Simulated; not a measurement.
Results of r²SCAN (PAW) for rock-salt TiN.

A relaxed, unreconstructed slab of the (110) face has 24 atoms, two equal faces of 12.668 Å² each and an energy of -34712.3294 eV. A bulk cell of 4 atoms with the same orientation and in-plane k mesh has -5786.1691 eV. Energies are extrapolated to zero smearing.

Numerical settings: plane-wave cutoff 500 eV, 10×14×1 k mesh (along the axes of the cell as run), Fermi–Dirac smearing 0.05 eV, scalar-relativistic PAW data made under PBE.

Worked out: γ = (E_slab − N E_bulk per atom)/2A = [-34712.3294 − 24 × (-5786.1691/4)]/(2 × 12.668) = 0.1849 eV/Å². With 16.022 J/m² per eV/Å² this is 2.96 J/m², or 2.34 eV per surface cell and face.

The program is a quantum-chemistry and plane-wave code.
